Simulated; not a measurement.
Compare A (`CN(C)C=O`) with its isomer B (`COCC=N`).

Program: an electronic-structure code. Geometries: PBE0-D4/def2-TZVP. ΔE: electronic, gas phase. CCSD(T)/CBS adds triple-zeta CCSD(T) − MP2 to the extrapolated MP2 energy (def2 sets, frozen cores). DFT in def2-TZVPP. B3LYP here is the variant with VWN-RPA as its local correlation; programs differ in this. Each species was taken in one conformer, which may not be the lowest.

(1) Which is lower in electronic energy at CCSD(T)/CBS, and by how much? (Best estimate.)

(2) Give E(B) − E(A) in kJ/mol with B3LYP-D4, CCSD/def2-TZVPP, PBE-D4, CCSD(T)/def2-TZVPP, B2PLYP, MP2/def2-TZVPP, PBE0-D4. (Estimate.)

Largest T1 diagnostic: 0.014.

Answers

(1) The calculation gave: A, by 115.2 kJ/mol.

(2) Computed: B3LYP-D4 126.8, CCSD/def2-TZVPP 112.4, PBE-D4 135.2, CCSD(T)/def2-TZVPP 114.8, B2PLYP 125.9, MP2/def2-TZVPP 127.4, PBE0-D4 132.3. None reverses the order clearly.

Wall times of runs on species here (12 atoms): PBE-D4/def2-TZVPP single point (2 runs), 1.9 to 2.4 s each; CCSD(T)/def2-TZVPP single point (2 runs), 2.2 to 2.8 min each. They ran on 4 threads of Arm Neoverse V1 or Arm Neoverse V2. The hosts were shared, and the program was a development build.
